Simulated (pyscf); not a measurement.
Single points on ωB97X-D3(BJ)/def2-SVP structures (PySCF, gas phase).

What is the homolytic dissociation enthalpy (298 K, ωB97M-D3(BJ)/def2-TZVP) of the N–Sb bond of H₃C–CH₂–Sb(NH₂)–CH₂–CH₃ (SMILES C[CH2][Sb]([NH2])[CH2]C), to H₃C–CH₂–Sb•–CH₂–CH₃ + NH₂•?

N–Sb to H₃C–CH₂–Sb•–CH₂–CH₃ + NH₂•: 269.8 kJ/mol. The 7 functionals that were run give +253.6 (r²SCAN) to +283.9 kJ/mol (ωB97X-D3(BJ)/def2-TZVP). Other isomers of H₃C–CH₂–Sb•–CH₂–CH₃ were not searched in full and may lie lower. Elements past Kr carry the def2 core potentials, without spin-orbit coupling.
